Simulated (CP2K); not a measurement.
# PM3 run of [BF2]+ (SMILES F[B+]F)

Aim: the vertical ionisation energy of [BF2]+ at PM3, from 2 runs. 

The results are computed with CP2K 2026.2.

10 further runs of the same task are left out: 7 that didn't finish, 3 set aside as unsound or not needed. Runs told in other sessions of the task aren't counted.

**1. The structure to begin with**

The species is [BF2]+ (3 atoms), meant as a singlet with charge +1. SMILES: `F[B+]F`. The shape is that of a PBE0-D4/def2-TZVP optimisation.

Bond lengths: F1–B2 1.226 Å, B2–F3 1.226 Å. Angles: F1–B2–F3 180.0°.

**2. A single-point energy at PM3**

The input, molecule.inp:

```
&GLOBAL
   PROJECT_NAME molecule
   RUN_TYPE ENERGY
   PRINT_LEVEL MEDIUM
&END GLOBAL

&FORCE_EVAL
   METHOD QUICKSTEP
   &DFT
      CHARGE 1
      MULTIPLICITY 1
      &QS
         METHOD PM3
         EPS_DEFAULT 1.0E-10
         &SE
            &COULOMB
               CUTOFF [angstrom] 50
               RC_RANGE [angstrom] 0
            &END COULOMB
            &EXCHANGE
               CUTOFF [angstrom] 50
               RC_RANGE [angstrom] 0
            &END EXCHANGE
         &END SE
      &END QS
      &POISSON
         PERIODIC NONE
         POISSON_SOLVER ANALYTIC
      &END POISSON
      &SCF
         SCF_GUESS ATOMIC
         EPS_SCF 1.0E-06
         MAX_SCF 50
         &OT ON
            MINIMIZER DIIS
            PRECONDITIONER FULL_SINGLE_INVERSE
         &END OT
         &OUTER_SCF
            EPS_SCF 1.0E-06
            MAX_SCF 5
         &END OUTER_SCF
      &END SCF
      &PRINT
         &MOMENTS
            PERIODIC F
            REFERENCE COM
            MAX_MOMENT 1
         &END MOMENTS
         &MO_CUBES
            NLUMO 1
            NHOMO -1
            WRITE_CUBE F
         &END MO_CUBES
         &HIRSHFELD OFF
         &END HIRSHFELD
      &END PRINT
   &END DFT
   &SUBSYS
      &CELL
         ABC [angstrom] 12.7 14.3 12.6
         PERIODIC NONE
      &END CELL
      &COORD
         UNIT bohr
         F      0.6230616     2.1552704     0.5814687
         B      0.0000000     0.0000000     0.0000000
         F     -0.6230805    -2.1552704    -0.5814687
      &END COORD
      &TOPOLOGY
         &CENTER_COORDINATES
         &END CENTER_COORDINATES
      &END TOPOLOGY
   &END SUBSYS
&END FORCE_EVAL
```

The run is started by

```bash
$ OMP_NUM_THREADS=1 cp2k.psmp -i molecule.inp > molecule.out 2>&1
```

The program printed:

```text
CP2K| version string:                                       CP2K version 2026.2
 CP2K| Input file name                                              molecule.inp

 GLOBAL| Basis set file name                                           BASIS_SET
 GLOBAL| Potential file name                                           POTENTIAL
 GLOBAL| Coordinate file name                                      __STD_INPUT__
 GLOBAL| Method name                                                        CP2K
 GLOBAL| Project name                                                   molecule
 GLOBAL| Run type                                                         ENERGY
 GLOBAL| FFT library                                                       FFTW3
 GLOBAL| Diagonalization library                                       ScaLAPACK
 GLOBAL| Global print level                                               MEDIUM
 GLOBAL| Total number of message passing processes                             1
 GLOBAL| Number of threads for this process                                    1
 GLOBAL| CPU model name                                                  UNKNOWN

 CELL| Volume [angstrom^3]:                                          2288.286000
 CELL| Vector a [angstrom]:      12.700     0.000     0.000   |a| =    12.700000
 CELL| Vector b [angstrom]:       0.000    14.300     0.000   |b| =    14.300000
 CELL| Vector c [angstrom]:       0.000     0.000    12.600   |c| =    12.600000
 CELL| Angle (b,c), alpha [degree]:                                    90.000000
 CELL| Angle (a,c), beta  [degree]:                                    90.000000
 CELL| Angle (a,b), gamma [degree]:                                    90.000000
 CELL| Numerically orthorhombic:                                             YES
 CELL| Periodicity                                                          NONE

 GENERATE|  Preliminary Number of Bonds generated:                             0
 GENERATE|  Achieved consistency in connectivity generation.

                                   2008 - 2015

 SEMIEMPIRICAL|                             Coulomb Integral cutoff/taper values
 SEMIEMPIRICAL| Cutoff [a.u.]                                             94.486
 SEMIEMPIRICAL| Taper  [a.u.]                                             94.486
 SEMIEMPIRICAL| Range  [a.u.]                                              0.000

 SEMIEMPIRICAL|                            Exchange Integral cutoff/taper values
 SEMIEMPIRICAL| Cutoff [a.u.]                                             94.486
 SEMIEMPIRICAL| Taper  [a.u.]                                             94.486
 SEMIEMPIRICAL| Range  [a.u.]                                              0.000

 ATOMIC KIND INFORMATION

  1. Atomic kind: F                                     Number of atoms:       2

     Orbital Basis Set                                           Fluorine_STO-6G

       Number of orbital shell sets:                                           2
       Number of orbital shells:                                               2
       Number of primitive Cartesian functions:                               12
       Number of Cartesian basis functions:                                    4
       Number of spherical basis functions:                                    4
       Norm type:                                                              2

     AE Potential information for                                       Fluorine
       Gaussian exponent of the core charge distribution:               3.858025
       Electronic configuration (s p d ...):                       2   5   0   0

  2. Atomic kind: B                                     Number of atoms:       1

     Orbital Basis Set                                              Boron_STO-6G

       Number of orbital shell sets:                                           2
       Number of orbital shells:                                               2
       Number of primitive Cartesian functions:                               12
       Number of Cartesian basis functions:                                    4
       Number of spherical basis functions:                                    4
       Norm type:                                                              2

     AE Potential information for                                          Boron
       Gaussian exponent of the core charge distribution:               2.974420
       Electronic configuration (s p d ...):                       2   1   0   0

 MOLECULE KIND INFORMATION

 All atoms are their own molecule, skipping detailed information

 TOTAL NUMBERS AND MAXIMUM NUMBERS

  Total number of            - Atomic kinds:                                   2
                             - Atoms:                                          3
                             - Shell sets:                                     6
                             - Shells:                                         6
                             - Primitive Cartesian functions:                 36
                             - Cartesian basis functions:                     12
                             - Spherical basis functions:                     12

  Maximum angular momentum of the orbital basis functions:                     1

 MODULE QUICKSTEP: ATOMIC COORDINATES IN ANGSTROM

   Atom Kind Element         X             Y             Z       Z(eff)     Mass
      1    1 F     9      6.679715      8.290520      6.607700   7.0000  18.9984
      2    2 B     5      6.350005      7.150000      6.300000   3.0000  10.8110
      3    1 F     9      6.020285      6.009480      5.992300   7.0000  18.9984

 SCF PARAMETERS         Density guess:                                    ATOMIC
                        --------------------------------------------------------
                        max_scf:                                              50
                        max_scf_history:                                       0
                        max_diis:                                              4
                        --------------------------------------------------------
                        eps_scf:                                        1.00E-06
                        eps_scf_history:                                0.00E+00
                        eps_diis:                                       0.00E+00
                        eps_eigval:                                     1.00E-05
                        --------------------------------------------------------
                        level_shift [a.u.]:                             0.000000
                        --------------------------------------------------------
                        Outer loop SCF in use
                        No variables optimised in outer loop
                        eps_scf                                         1.00E-06
                        max_scf                                                5
                        No outer loop optimization
                        step_size                                       5.00E-01

 PW_GRID| Information for grid number                                          1
 PW_GRID| Cutoff [a.u.]                                                      1.0
 PW_GRID| spherical cutoff:                                                   NO
 PW_GRID|   Bounds   1             -6       5                Points:          12
 PW_GRID|   Bounds   2             -7       7                Points:          15
 PW_GRID|   Bounds   3             -6       5                Points:          12
 PW_GRID| Volume element (a.u.^3)   7.149         Volume (a.u.^3)     15442.1195
 PW_GRID| Grid span                                                    FULLSPACE

 POISSON| Solver                                                        ANALYTIC
 POISSON| Periodicity                                                       NONE

 Extrapolation method: initial_guess

 Number of electrons:                                                         16
 Number of occupied orbitals:                                                  8
 Number of molecular orbitals:                                                 8

 Number of orbital functions:                                                 12
 Number of independent orbital functions:                                     12

 SCF WAVEFUNCTION OPTIMIZATION

  ----------------------------------- OT ---------------------------------------
  Minimizer      : DIIS                : direct inversion
                                         in the iterative subspace
                                         using   7 DIIS vectors
                                         safer DIIS on
  Preconditioner : FULL_SINGLE_INVERSE : inversion of
                                         H + eS - 2*(Sc)(c^T*H*c+const)(Sc)^T
  Precond_solver : DEFAULT
  stepsize       :    0.08000000                  energy_gap     :    0.08000000
  eps_taylor     :   0.10000E-15                  max_taylor     :             4
  ----------------------------------- OT ---------------------------------------

  Step     Update method      Time    Convergence         Total energy    Change
  ------------------------------------------------------------------------------
     1 OT DIIS     0.80E-01    0.0     0.39590975       -32.4266373389 -3.24E+01
     2 OT DIIS     0.80E-01    0.0     0.30571197       -33.5527814219 -1.13E+00
     3 OT DIIS     0.80E-01    0.0     0.21103288       -33.9429915883 -3.90E-01
     4 OT DIIS     0.80E-01    0.0     0.21242412       -33.9857976688 -4.28E-02
     5 OT DIIS     0.80E-01    0.0     0.34178045       -33.9416907462  4.41E-02
     6 OT DIIS     0.80E-01    0.0     0.15003717       -34.1641568150 -2.22E-01
     7 OT DIIS     0.80E-01    0.0     0.06746478       -34.2087948859 -4.46E-02
     8 OT DIIS     0.80E-01    0.0     0.03511608       -34.2167232718 -7.93E-03
     9 OT DIIS     0.80E-01    0.0     0.00417841       -34.2197725096 -3.05E-03
    10 OT DIIS     0.80E-01    0.0     0.00529473       -34.2198616564 -8.91E-05
    11 OT DIIS     0.80E-01    0.0     0.00168048       -34.2199734287 -1.12E-04
    12 OT DIIS     0.80E-01    0.0     0.00072716       -34.2200134679 -4.00E-05
    13 OT DIIS     0.80E-01    0.0     0.00039795       -34.2200190547 -5.59E-06
    14 OT DIIS     0.80E-01    0.0     0.00022405       -34.2200212596 -2.20E-06
    15 OT DIIS     0.80E-01    0.0     0.00010117       -34.2200219414 -6.82E-07
    16 OT DIIS     0.80E-01    0.0     0.00003641       -34.2200220854 -1.44E-07
    17 OT DIIS     0.80E-01    0.0     0.00001618       -34.2200221021 -1.67E-08
    18 OT DIIS     0.80E-01    0.0     0.00000995       -34.2200221055 -3.43E-09
    19 OT DIIS     0.80E-01    0.0     0.00000518       -34.2200221071 -1.64E-09
    20 OT DIIS     0.80E-01    0.0     0.00000347       -34.2200221076 -4.45E-10
    21 OT DIIS     0.80E-01    0.0     0.00000172       -34.2200221077 -1.04E-10
    22 OT DIIS     0.80E-01    0.0     0.00000088       -34.2200221077 -3.25E-11

  *** SCF run converged in    22 steps ***

  Core-core repulsion energy [eV]:                            584.04263783811962
  Core Hamiltonian energy [eV]:                             -1595.21836003455064
  Two-electron integral energy [eV]:                          160.00313008645355
  Electronic energy [eV]:                                   -1515.21679499132370

  Total energy [eV]:                                         -931.17415715320408

  Atomic reference energy [eV]:                               934.66697520741934
  Heat of formation [kcal/mol]:                                80.54630418901908

  outer SCF iter =    1 RMS gradient =   0.88E-06 energy =        -34.2200221077
  outer SCF loop converged in   1 iterations or   22 steps

 POPULATION ANALYSIS

  # Atom   Element   Kind        Atomic population                    Net charge
       1      F         1                 7.035779                     -0.035779
       3      F         1                 7.035781                     -0.035781
       2      B         2                 1.928440                      1.071560
 # Total charge                          16.000000                      1.000000

 SE_DIPOLE| Dipole type                                             non-periodic
 SE_DIPOLE| Moment [a.u.]          -0.00001456      -0.00000612      -0.00000192
 SE_DIPOLE| Moment [Debye]         -0.00003701      -0.00001555      -0.00000489
 SE_DIPOLE| Derivative [a.u.]       0.00000000       0.00000000       0.00000000

 *** WARNING in qs_scf_post_se.F:140 :: Printing of MO cube files not ***
 *** implemented for Semi-Empirical method.                           ***

 ENERGY| Total FORCE_EVAL ( QS ) energy [hartree]            -34.220022107727075

 MEMORY| Estimated peak process memory [MiB]                                 138

 -------------------------------------------------------------------------------
 ----                             MULTIGRID INFO                            ----
 -------------------------------------------------------------------------------
 total grid count     :           600              cutoff [a.u.]            1.00

 -------------------------------------------------------------------------------
 -                                                                             -
 -                                T I M I N G                                  -
 -                                                                             -
 -------------------------------------------------------------------------------
 SUBROUTINE                       CALLS  ASD         SELF TIME        TOTAL TIME
                                MAXIMUM       AVERAGE  MAXIMUM  AVERAGE  MAXIMUM
 CP2K                                 1  1.0    0.003    0.003    0.171    0.171
 qs_energies                          1  2.0    0.000    0.000    0.164    0.164
 scf_env_do_scf                       1  3.0    0.000    0.000    0.162    0.162
 scf_env_do_scf_inner_loop           22  4.0    0.001    0.001    0.157    0.157
 qs_scf_new_mos                      22  5.0    0.000    0.000    0.142    0.142
 qs_scf_loop_do_ot                   22  6.0    0.000    0.000    0.142    0.142
 ot_scf_mini                         22  7.0    0.000    0.000    0.136    0.136
 dbcsr_multiply_generic             464 10.2    0.008    0.008    0.124    0.124
 ot_mini                             22  8.0    0.000    0.000    0.092    0.092
 qs_ot_get_derivative                22  9.0    0.000    0.000    0.077    0.077
 qs_ot_get_derivative_diag           21 10.0    0.000    0.000    0.059    0.059
 make_m2s                           928 11.2    0.004    0.004    0.051    0.051
 multiply_cannon                    464 11.2    0.022    0.022    0.035    0.035
 qs_ot_get_p                         23  7.9    0.000    0.000    0.032    0.032
 make_images                        928 12.2    0.010    0.010    0.027    0.027
 -------------------------------------------------------------------------------

 -------------------------------------------------------------------------------
```

It took 0.41 s on 1 thread of Arm Neoverse V1, shared host.

(Continued in part 2 of 2.)
